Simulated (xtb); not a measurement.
C2H3 (SMILES [CH]=C), doublet, geometry from GFN2-xTB. Base run: GFN1-xTB (xtb 6.7.1).

Geometry (Å):
```xyz
5

C      0.0525    -0.5743    -0.0173
C      0.0370     0.7127     0.0220
H     -0.8439    -1.2015    -0.0406
H      0.9747    -1.1396    -0.0305
H     -0.6680     1.5107     0.0432
```
Charge 0, spin multiplicity 2.
All else is at xtb's defaults.
Base energy -5.70147 Eh.

Each row names what was changed in the base input (with any setting that the change needs).

```
change                         ΔE vs base (eV)  SCF cycles  dipole (D)
-----------------------------  ---------------  ----------  ----------
base                                      0.00           8        0.82
charge = -1; multiplicity = 1            -5.30          10           -
charge = 2; multiplicity = 2             40.17          10           -
charge = 0; multiplicity = 6             17.34          18        0.90
charge = 0; multiplicity = 4              6.04           8        0.94
charge = 1; multiplicity = 3             16.91           8           -
charge = 1; multiplicity = 1             14.21          10           -
```

All states are at the same geometry, so the differences are vertical. In GFN-xTB differences between charges lack an empirical shift and aren't ionisation energies, and spin states lack spin polarisation.
